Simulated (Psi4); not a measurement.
**SiH4 (silane) at B3LYP/6-31G(d) (spherical functions)**

Aim: the vertical singlet–triplet gap of SiH4 (silane) at B3LYP/6-31G* (spherical functions), from 2 runs. 

The results are computed with Psi4 1.11.

3 further runs of the same task are left out: 3 that didn't finish.

### Step 1. The system as given

The species is SiH4 (5 atoms), meant as a singlet with charge 0. SMILES: `[SiH4]`. The shape is that of a PBE0-D4/def2-TZVP optimisation.

Bond lengths: Si1–H2 1.485 Å, Si1–H3 1.485 Å, Si1–H4 1.485 Å, Si1–H5 1.485 Å. Angles: H2–Si1–H3 109.5°, H2–Si1–H4 109.5°, H2–Si1–H5 109.5°, H3–Si1–H4 109.5°, H3–Si1–H5 109.5°, H4–Si1–H5 109.5°.

### Step 2. Energy and forces at B3LYP/6-31G(d) (spherical functions)

calc.inp

```
memory 1600 mb

molecule geom {
  Si     0.000000     0.000000    -0.000100
  H      0.967600    -0.688400     0.890900
  H     -1.331000     0.044900     0.656000
  H     -0.105100    -0.740300    -1.282600
  H      0.468500     1.383800    -0.264200
  symmetry c1
}

set basis 6-31G*
set puream true
set e_convergence 1e-09
set d_convergence 1e-08
set scf_type pk
set dft_radial_points 99
set dft_spherical_points 590

e, wfn = gradient("b3lyp", return_wfn=True)
oeprop(wfn, "QUADRUPOLE", "WIBERG_LOWDIN_INDICES", "MAYER_INDICES")
```

Started as:

```bash
$ psi4 calc.inp calc.out -n 1
```

calc.out:

```text
[...]
  Running in c1 symmetry.
[...]
  Nuclear repulsion =   21.270588269772578
[...]
  Multiplicity = 1
[...]
  Nalpha       = 9
  Nbeta        = 9
[...]
    Number of basis functions: 26
[...]
   @RKS iter   1:  -291.85471941995627   -3.66119e-01   6.46871e-03 ADIIS/DIIS
[...]
   @RKS iter   7:  -291.88196400407674   -2.84217e-13   4.81071e-09 DIIS
[...]
    Orbital Energies [Eh]
    ---------------------
    Doubly Occupied:
       1A    -66.109731     2A     -5.276845     3A     -3.634233
       4A     -3.634232     5A     -3.634232     6A     -0.548053
       7A     -0.353142     8A     -0.353123     9A     -0.353107
[...]
  @RKS Final Energy:  -291.88196400407674
   => Energetics <=
    Nuclear Repulsion Energy =             21.2705882697725777
    One-Electron Energy =                -445.6379846789961903
    Two-Electron Energy =                 150.5412156631986704
    DFT Exchange-Correlation Energy =     -18.0557832580517754
    Empirical Dispersion Energy =           0.0000000000000000
    VV10 Nonlocal Energy =                  0.0000000000000000
    Total Energy =                       -291.8819640040767354
[...]
  -Total Gradient:
     Atom            X                  Y                   Z
    ------   -----------------  -----------------  -----------------
       1       -0.000002922454    -0.000017378965    -0.000034001689
       2       -0.000354818513     0.000250277125    -0.000313576521
       3        0.000481898017    -0.000019253469    -0.000226131422
       4        0.000038165530     0.000269987087     0.000474431735
       5       -0.000162234640    -0.000482401994     0.000099061186
[...]
 Multipole Moments:
 ------------------------------------------------------------------------------------
     Multipole            Electronic (a.u.)      Nuclear  (a.u.)        Total (a.u.)
 ------------------------------------------------------------------------------------
 L = 1.  Multiply by 2.5417464519 to convert [e a0] to [Debye]
 Dipole X            :         -0.0000020            0.0000000           -0.0000020
 Dipole Y            :         -0.0000117            0.0000000           -0.0000117
 Dipole Z            :         -0.0006236            0.0004094           -0.0002142
 Magnitude           :                                                    0.0002145
 L = 2.  Multiply by 1.3450342976 to convert [e a0^2] to [Debye ang]
 Quadrupole XX       :        -22.6767206           10.4930348          -12.1836857
 Quadrupole XY       :         -0.0008951            0.0009217            0.0000266
[...]
```

Run time: 6.3 s. Hardware: 1 thread of Intel Xeon Platinum 8223CL at 3.00GHz (Skylake/Cascade Lake), shared host; peak memory 0.43 GiB.

### Step 3. The triplet at the same level

run_ase.py

```python
import numpy as np
from ase.calculators.psi4 import Psi4
from ase import Atoms

atoms = Atoms(['Si', 'H', 'H', 'H', 'H'], positions=[
    [0.000000, 0.000000, -0.000100],
    [0.967600, -0.688400, 0.890900],
    [-1.331000, 0.044900, 0.656000],
    [-0.105100, -0.740300, -1.282600],
    [0.468500, 1.383800, -0.264200],
])
calc = Psi4(atoms=atoms, method='b3lyp', basis='6-31G*', memory='1600MB', num_threads=1, charge=0, multiplicity=3, label='psi4-calc', reference='uks')
calc.psi4.set_options({'puream': True, 'e_convergence': 1e-09, 'd_convergence': 1e-08, 'scf_type': 'pk', 'dft_radial_points': 99, 'dft_spherical_points': 590, 'maxiter': 100})
atoms.calc = calc

forces = atoms.get_forces()
print(f'energy: {atoms.get_potential_energy():.6f} eV')
print('forces / eV A^-1')
print(np.round(forces, 5))
```

Started as:

```bash
$ python run_ase.py
```

psi4-calc.dat:

```text
[...]
  Running in c1 symmetry.
[...]
  Nuclear repulsion =   21.270588269772578
[...]
  Multiplicity = 3
[...]
  Nalpha       = 10
  Nbeta        = 8
[...]
    Number of basis functions: 26
[...]
   @UKS iter   1:  -291.50951390449501   -2.09131e-02   7.20359e-03 ADIIS/DIIS
[...]
   @UKS iter  71:  -291.54717781606848    5.96856e-12   4.23754e-09 DIIS
[...]
   @S^2 Observed:                2.008741372E+00
[...]
    Orbital Energies [Eh]
    ---------------------
    Alpha Occupied:
       1A    -66.154166     2A     -5.317651     3A     -3.680488
       4A     -3.673517     5A     -3.673476     6A     -0.603486
       7A     -0.432899     8A     -0.405967     9A     -0.390603
      10A     -0.038942
    Alpha Virtual:
      11A      0.017527    12A      0.019107    13A      0.082302
      14A      0.184461    15A      0.193126    16A      0.210594
      17A      0.211532    18A      0.521271    19A      0.549253
      20A      0.609115    21A      0.618723    22A      0.629290
      23A      0.921369    24A      1.055921    25A      1.078638
[...]
  @UKS Final Energy:  -291.54717781606848
   => Energetics <=
    Nuclear Repulsion Energy =             21.2705882697725777
    One-Electron Energy =                -444.6799492408782157
    Two-Electron Energy =                 149.8488255698043758
    DFT Exchange-Correlation Energy =     -17.9866424147672603
    Empirical Dispersion Energy =           0.0000000000000000
    VV10 Nonlocal Energy =                  0.0000000000000000
    Total Energy =                       -291.5471778160684835
[...]
 Multipole Moments:
 ------------------------------------------------------------------------------------
     Multipole            Electronic (a.u.)      Nuclear  (a.u.)        Total (a.u.)
 ------------------------------------------------------------------------------------
 L = 1.  Multiply by 2.5417464519 to convert [e a0] to [Debye]
 Dipole X            :         -0.1625233            0.0000000           -0.1625233
 Dipole Y            :         -0.2587478            0.0000000           -0.2587478
 Dipole Z            :          0.6020725            0.0004094            0.6024818
 Magnitude           :                                                    0.6755358
[...]
  -Total Gradient:
     Atom            X                  Y                   Z
    ------   -----------------  -----------------  -----------------
       1       -0.023587726742    -0.036467285617     0.085817237385
       2       -0.005500058694    -0.001026203270    -0.067649494426
       3        0.033117243554     0.046006530792    -0.040011945046
       4        0.028103843382    -0.010839695322     0.015273951778
       5       -0.032133100144     0.002327837184     0.006569925052
[...]
```

On the terminal:

```text
energy: -7933.402800 eV
forces / eV A^-1
[[ 1.21293  1.87522 -4.4129 ]
 [ 0.28282  0.05277  3.47868]
 [-1.70296 -2.36575  2.0575 ]
 [-1.44516  0.5574  -0.78542]
 [ 1.65235 -0.1197  -0.33784]]
```

Run time: 51 s. Hardware: 1 thread of Intel Xeon Platinum 8223CL at 3.00GHz (Skylake/Cascade Lake), shared host; peak memory 0.45 GiB.

### Step 4. What came out

Level: B3LYP/6-31G* (spherical functions).

```
                                        quantity          value
                           singlet: total energy  -291.88196 Eh
                          singlet: dipole moment         0.00 D
                            singlet: HOMO energy       -9.61 eV
                            singlet: LUMO energy        1.40 eV
                          singlet: HOMO–LUMO gap       11.00 eV
               singlet: largest force on an atom     0.028 eV/Å
                           triplet: total energy  -291.54718 Eh
                          triplet: dipole moment         1.72 D
     triplet: HOMO energy (highest over α and β)       -1.06 eV
                                   triplet: ⟨S²⟩          2.009
               triplet: largest force on an atom     4.946 eV/Å
vertical energy of the triplet above the singlet       9.110 eV
```

What this shows: At this shape the triplet lies 9.11 eV (210 kcal/mol) above the singlet.
